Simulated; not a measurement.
Species: C4H6, SMILES `C1[C@H]2C[C@@H]12` (charge 0, multiplicity 1).

Q: Give a relaxed geometry from B3LYP-D3(BJ)/def2-TZVP.

A: Bicyclo[1.1.0]butane, a rigid molecule; the end point of this relaxation (the atoms follow the SMILES, hydrogens last).
Bonded distances (Å): C1–C2 1.495, C1–C4 1.495, C1–H5 1.085, C1–H6 1.090, C2–C3 1.495, C2–C4 1.485, C2–H7 1.076, C3–C4 1.495, C3–H8 1.090, C3–H9 1.085, C4–H10 1.076. Bond angles (°): C2–C1–C4 59.6, C2–C1–H5 116.9, C2–C1–H6 119.2, C4–C1–H5 116.9, C4–C1–H6 119.2, H5–C1–H6 114.4, C1–C2–C3 98.7, C1–C2–C4 60.2, C1–C2–H7 129.9, C3–C2–C4 60.2, C3–C2–H7 129.9, C4–C2–H7 129.4, C2–C3–C4 59.6, C2–C3–H8 119.2, C2–C3–H9 116.9, C4–C3–H8 119.2, C4–C3–H9 116.9, H8–C3–H9 114.4, C1–C4–C2 60.2, C1–C4–C3 98.7, C1–C4–H10 129.9, C2–C4–C3 60.2, C2–C4–H10 129.4, C3–C4–H10 129.9.
